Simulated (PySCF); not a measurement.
Bonds broken one at a time in the series Si F-Cl. All species are isolated molecules in the gas phase. Strings in code marks are SMILES.

The dipole moment from two functionals at the same geometries (B3LYP-D3(BJ)/def2-TZVP), both in PySCF: PBE-D3(BJ)/def2-TZVP and B3LYP-D3(BJ)/def2-TZVP. B3LYP has the VWN-RPA correlation part, as in Gaussian. 

| species | B3LYP-D3(BJ)/def2-TZVP (D) |
|---|---|
| whole molecule (`F[Si](F)(F)F`) | 0.00 |
| radical fragment (`F[Si](F)F`) | 1.22 |
| radical fragment (`[F]`) | 0.00 |
| radical fragment (`F[Si](F)Cl`) | 1.07 |
| radical fragment (`[Cl]`) | 0.00 |
| whole molecule (`Cl[Si](Cl)(Cl)Cl`) | 0.00 |

Q: What does PBE-D3(BJ)/def2-TZVP give for each?

A: 
- whole molecule (`F[Si](F)(F)F`): 0.00
- radical fragment (`F[Si](F)F`): 1.03
- radical fragment (`[F]`): 0.00
- radical fragment (`F[Si](F)Cl`): 0.90
- radical fragment (`[Cl]`): 0.00
- whole molecule (`Cl[Si](Cl)(Cl)Cl`): 0.00
Over these rows, drawn at random from the members with no instability flagged (it was tested for open shells, ions and some series alone), PBE minus B3LYP-D3(BJ): from -0.19 D to 0.00 D. The four zeros follow from symmetry (free atoms and tetrahedral molecules) whatever the functional. Only the two silyl radicals are polar, and PBE gives both a smaller dipole moment than B3LYP.
